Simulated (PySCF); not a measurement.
Predicted microwave data (PBE0-D3(BJ)/def2-SVP geometry optimisation, gas phase in PySCF 2.14.0) for one isomer of C3H5FO:

- Rotational constants: A = 10271, B = 4384, C = 3134 MHz
- Dipole components: |μa| = 1.55 D, |μb| = 0.25 D, |μc| = 0.00 D
- Inertial defect: -3.24 u·Å²
- κ: -0.65

Question: Which candidate fits, each taken in the one conformer that was computed?
A. `[CH3:1][O:2]/[CH:3]=[CH:4]/[F:5]` with C1–O2–C3–C4 0°
B. `[CH2:1]=[C:2]([F:3])[O:4][CH3:5]` with C1–C2–O4–C5 180°
C. `F[C@H]1CCO1`
D. `[F:1][CH:2]1[CH2:3][O:4][CH2:5]1` with F1–C2–C3–O4 -124°, C2–C3–O4–C5 8°, C3–O4–C5–C2 -8°, F1–C2–C5–O4 124°
E. `[CH3:1][CH2:2][C:3](=[O:4])[F:5]` with C1–C2–C3–O4 -127°
F. `[F:1][CH2:2][C@@H:3]1[CH2:4][O:5]1` with F1–C2–C3–C4 -92°

Answer: B. It is C=C(F)OC, an asymmetric top. The candidates at the same level (rigid rotor, commonest isotopes):

```json
{"SMILES": "F[C@H]1CCO1", "A (MHz)": "10363", "B (MHz)": "4960", "C (MHz)": "3974", "μa (D)": "1.72", "μb (D)": "1.93", "μc (D)": "0.65", "Δ (u·Å²)": "-23.47", "point group": "C1", "rotor": "asymmetric top"}
{"SMILES": "FC[C@@H]1CO1", "A (MHz)": "14602", "B (MHz)": "3208", "C (MHz)": "2925", "μa (D)": "0.20", "μb (D)": "0.47", "μc (D)": "0.01", "Δ (u·Å²)": "-19.37", "point group": "C1", "rotor": "near-prolate asymmetric top"}
{"SMILES": "FC1COC1", "A (MHz)": "11058", "B (MHz)": "4547", "C (MHz)": "3661", "μa (D)": "0.36", "μb (D)": "0.00", "μc (D)": "1.17", "Δ (u·Å²)": "-18.82", "point group": "Cs", "rotor": "asymmetric top"}
{"SMILES": "CCC(=O)F", "A (MHz)": "8992", "B (MHz)": "3987", "C (MHz)": "3089", "μa (D)": "2.83", "μb (D)": "0.19", "μc (D)": "0.75", "Δ (u·Å²)": "-19.37", "point group": "C1", "rotor": "asymmetric top"}
{"SMILES": "C=C(F)OC", "A (MHz)": "10271", "B (MHz)": "4384", "C (MHz)": "3134", "μa (D)": "1.55", "μb (D)": "0.25", "μc (D)": "0.00", "Δ (u·Å²)": "-3.24", "point group": "–", "rotor": "asymmetric top"}
{"SMILES": "CO/C=C/F", "A (MHz)": "17790", "B (MHz)": "2689", "C (MHz)": "2372", "μa (D)": "1.60", "μb (D)": "1.26", "μc (D)": "0.00", "Δ (u·Å²)": "-3.25", "point group": "Cs", "rotor": "near-prolate asymmetric top"}
```

`CO/C=C/F` has A 73 % too high; `F[C@H]1CCO1` has C 27 % too high; `FC[C@@H]1CO1` has A 42 % too high; `FC1COC1` has C 17 % too high; `CCC(=O)F` has A 12 % too low. No structure here is proved a minimum.

Cost: 6 timed runs behind this (PBE0-D3(BJ)/def2-SVP geometry optimisation; inputs of 10 atoms) needed 11 to 29 s of wall time each (median 23 s), on one thread of various Arm Neoverse and Intel Xeon processors (where recorded). Some hosts were shared with other jobs.
